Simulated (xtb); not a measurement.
**C3H9N (ethylmethylamine): levels of theory compared**

Aim: a comparison of 4 runs (GFN-FF, GFN2-xTB, GFN0-xTB, GFN1-xTB) of C3H9N (ethylmethylamine). 

Program for the calculation: xtb 6.7.1.

5 further runs of the same task are left out: 2 that didn't finish, 3 set aside as unsound or not needed.

## Step 1: Starting point

C3H9N has 13 atoms, charge 0, and is taken as a singlet. SMILES: `CCNC`. Geometry: relaxed at PBE0-D4/def2-TZVP. This is one conformer, not always the lowest.

Bond lengths: C1–C2 1.514 Å, C2–N3 1.447 Å, N3–C4 1.445 Å, C1–H5 1.092 Å, C1–H6 1.092 Å, C1–H7 1.094 Å, C2–H8 1.096 Å, C2–H9 1.106 Å, N3–H10 1.013 Å, C4–H11 1.092 Å, C4–H12 1.104 Å, C4–H13 1.094 Å. Some angles: C1–C2–N3 111.2°, C2–N3–C4 113.2°, C1–C2–H8 109.7°, C1–C2–H9 109.7°, N3–C2–H8 107.7°, N3–C2–H9 112.3°, C2–C1–H5 110.6°, C2–C1–H6 111.0°, C2–C1–H7 111.0°, C2–N3–H10 109.3°.

## Step 2: Energy and gradient at GFN-FF (run 1)

File .CHRG:

```
0
```

File .UHF:

```
0
```

File coord:

```
$coord
     -1.589448643423      3.092158857725     -0.537816055068  c
     -1.074687247075      0.442195913162      0.407235979857  c
      1.155756497821     -0.613027154829     -0.771575176685  n
      1.788247831733     -3.099906734836      0.159681857531  c
     -1.808467901267      3.100662625286     -2.589302735962  h
     -3.306453800258      3.858820746486      0.311804810563  h
     -0.033070207181      4.366779128785     -0.057825619414  h
     -2.674907329408     -0.788582711806     -0.057447674189  h
     -0.939571829164      0.451644543786      2.492737730994  h
      2.633333354666      0.575421604949     -0.510792971486  h
      3.540212921874     -3.753374028732     -0.712048803759  h
      2.011424487052     -3.200251192054      2.230821690121  h
      0.297631864629     -4.432541597922     -0.365284059890  h
$end
```

The run is started by

```bash
$ xtb coord --grad --gfnff > coord.out
```

Log:

```text
* xtb version 6.7.1
[...]
         ::                     SUMMARY                     ::
         :::::::::::::::::::::::::::::::::::::::::::::::::::::
         :: total energy              -1.824107340049 Eh    ::
         :: gradient norm              0.024172759342 Eh/a0 ::
         ::.................................................::
         :: bond energy               -1.905372826097 Eh    ::
         :: angle energy               0.002879136054 Eh    ::
         :: torsion energy             0.001159217188 Eh    ::
         :: repulsion energy           0.097828147534 Eh    ::
         :: electrostat energy        -0.015785037746 Eh    ::
         :: dispersion energy         -0.004901006771 Eh    ::
         :: HB energy                  0.000000000000 Eh    ::
         :: XB energy                  0.000000000000 Eh    ::
         :: bonded atm energy          0.000085029790 Eh    ::
         :: external energy            0.000000000000 Eh    ::
         :: add. restraining           0.000000000000 Eh    ::
         :: total charge               0.000000000000 e     ::
[...]
molecular dipole:
                 x           y           z       tot (Debye)
 q only:       -0.020       0.073       0.207       0.560
           -------------------------------------------------
          | TOTAL ENERGY               -1.824107340049 Eh   |
          | GRADIENT NORM               0.024172759342 Eh/α |
           -------------------------------------------------
########################################################################
[WARNING] Runtime exception occurred
-1- gfnff_setup: Could not read topology file.
########################################################################
[...]
```

Standard error:

```text
normal termination of xtb
```

Run time: 0.009 s. Hardware: 1 thread of Arm Neoverse V2, shared host.

## Step 3: Energy and forces at GFN2-xTB (run 2)

File detailed.inp:

```
$chrg 0
$spin 0
$end
```

File struc.xyz:

```xyz
13
C3H9N
C     -0.84110000     1.63630000    -0.28460000
C     -0.56870000     0.23400000     0.21550000
N      0.61160000    -0.32440000    -0.40830000
C      0.94630000    -1.64040000     0.08450000
H     -0.95700000     1.64080000    -1.37020000
H     -1.74970000     2.04200000     0.16500000
H     -0.01750000     2.31080000    -0.03060000
H     -1.41550000    -0.41730000    -0.03040000
H     -0.49720000     0.23900000     1.31910000
H      1.39350000     0.30450000    -0.27030000
H      1.87340000    -1.98620000    -0.37680000
H      1.06440000    -1.69350000     1.18050000
H      0.15750000    -2.34560000    -0.19330000
```

The run is started by

```bash
$ xtb struc.xyz --gfn 2 --grad --json --input detailed.inp --parallel 1 > xtb.out
```

Log:

```text
* xtb version 6.7.1
[...]
          :  # basis functions                  25          :
[...]
          :  # electrons                        26          :
[...]
          :  Hamiltonian                  GFN2-xTB          :
[...]
          :  net charge                          0          :
          :  unpaired electrons                  0          :
[...]
   *** convergence criteria satisfied after 9 iterations ***
[...]
         ::                     SUMMARY                     ::
         :::::::::::::::::::::::::::::::::::::::::::::::::::::
         :: total energy             -13.919696736190 Eh    ::
         :: gradient norm              0.014927812426 Eh/a0 ::
         :: HOMO-LUMO gap             10.956472012933 eV    ::
         ::.................................................::
         :: SCC energy               -14.105416548600 Eh    ::
         :: -> isotropic ES            0.009164903732 Eh    ::
         :: -> anisotropic ES          0.005112162141 Eh    ::
         :: -> anisotropic XC          0.012213366086 Eh    ::
         :: -> dispersion             -0.005533814465 Eh    ::
         :: repulsion energy           0.185719812409 Eh    ::
         :: add. restraining           0.000000000000 Eh    ::
         :: total charge               0.000000000000 e     ::
         :::::::::::::::::::::::::::::::::::::::::::::::::::::
[...]
        13        2.0000           -0.3509946              -9.5510 (HOMO)
        14                          0.0516484               1.4054 (LUMO)
[...]
          | TOTAL ENERGY              -13.919696736190 Eh   |
          | GRADIENT NORM               0.014927812426 Eh/α |
          | HOMO-LUMO GAP              10.956472012933 eV   |
           -------------------------------------------------
[...]
```

Standard error:

```text
normal termination of xtb
```

It took 0.017 s on 1 thread of Arm Neoverse V2, shared host.

Run 3 isn't shown in full; the table further down has it.

## Step 4: Energy and forces at GFN1-xTB (run 4)

File xtb.inp:

```
$chrg 0
$spin 0
$end
```

File struc.tmol:

```
$coord
     -1.589448643423      3.092158857725     -0.537816055068  c
     -1.074687247075      0.442195913162      0.407235979857  c
      1.155756497821     -0.613027154829     -0.771575176685  n
      1.788247831733     -3.099906734836      0.159681857531  c
     -1.808467901267      3.100662625286     -2.589302735962  h
     -3.306453800258      3.858820746486      0.311804810563  h
     -0.033070207181      4.366779128785     -0.057825619414  h
     -2.674907329408     -0.788582711806     -0.057447674189  h
     -0.939571829164      0.451644543786      2.492737730994  h
      2.633333354666      0.575421604949     -0.510792971486  h
      3.540212921874     -3.753374028732     -0.712048803759  h
      2.011424487052     -3.200251192054      2.230821690121  h
      0.297631864629     -4.432541597922     -0.365284059890  h
$end
```

The run is started by

```bash
$ xtb --input xtb.inp --grad --gfn 1 --json -P 1 -- struc.tmol > struc.out 2> xtb.err
```

Log:

```text
* xtb version 6.7.1
[...]
          :  # basis functions                  34          :
[...]
          :  # electrons                        26          :
[...]
          :  Hamiltonian                  GFN1-xTB          :
[...]
          :  net charge                          0          :
          :  unpaired electrons                  0          :
[...]
   *** convergence criteria satisfied after 8 iterations ***
[...]
         ::                     SUMMARY                     ::
         :::::::::::::::::::::::::::::::::::::::::::::::::::::
         :: total energy             -14.390479406379 Eh    ::
         :: gradient norm              0.027539251378 Eh/a0 ::
         :: HOMO-LUMO gap              6.937452366840 eV    ::
         ::.................................................::
         :: SCC energy               -14.567030642272 Eh    ::
         :: -> electrostatic           0.016535042718 Eh    ::
         :: repulsion energy           0.180015089430 Eh    ::
         :: dispersion energy         -0.003463853537 Eh    ::
         :: halogen bond corr.         0.000000000000 Eh    ::
         :: add. restraining           0.000000000000 Eh    ::
         :: total charge              -0.000000000000 e     ::
         :::::::::::::::::::::::::::::::::::::::::::::::::::::
[...]
        13        2.0000           -0.3877758             -10.5519 (HOMO)
        14                         -0.1328292              -3.6145 (LUMO)
[...]
          | TOTAL ENERGY              -14.390479406379 Eh   |
          | GRADIENT NORM               0.027539251378 Eh/α |
          | HOMO-LUMO GAP               6.937452366840 eV   |
           -------------------------------------------------
[...]
```

Standard error:

```text
normal termination of xtb
```

Wall time 0.017 s (1 thread of Arm Neoverse V2, shared host).

## Step 5: The series

| run | level | energy (Eh) | dipole moment (D) | dispersion energy (kJ/mol) | largest force (eV/Å) | wall time |
| --- | --- | --- | --- | --- | --- | --- |
| 1 | GFN-FF | -1.824107 | 0.56 | -12.87 | 0.628 | 0.009 s |
| 2 | GFN2-xTB | -13.919697 | 1.09 | -14.53 | 0.476 | 0.017 s |
| 3 | GFN0-xTB | -14.318565 | 1.47 | -7.14 | 0.629 | 0.017 s |
| 4 | GFN1-xTB | -14.390479 | 1.52 | -9.09 | 0.827 | 0.017 s |

## Step 6: Results

| quantity | value |
| --- | --- |
| run 4: total energy | -14.39048 Eh |
| run 4: dipole moment | 1.52 D |
| run 4: HOMO energy | -10.55 eV |
| run 4: LUMO energy | -3.61 eV |
| run 4: HOMO–LUMO gap | 6.94 eV |
| run 4: dispersion energy | -9.09 kJ/mol |
| run 4: largest force on an atom | 0.827 eV/Å |

What this shows: The dipole moment (its size) runs from 0.56 D (GFN-FF) to 1.52 D (GFN1-xTB). Over runs 2, 3, 4 the HOMO–LUMO gap runs from 6.94 eV (GFN1-xTB) to 10.96 eV (GFN2-xTB). Force-field and semi-empirical energies have zeros of their own, so their totals don't compare. All runs together took 0.06 s, the longest 0.017 s.
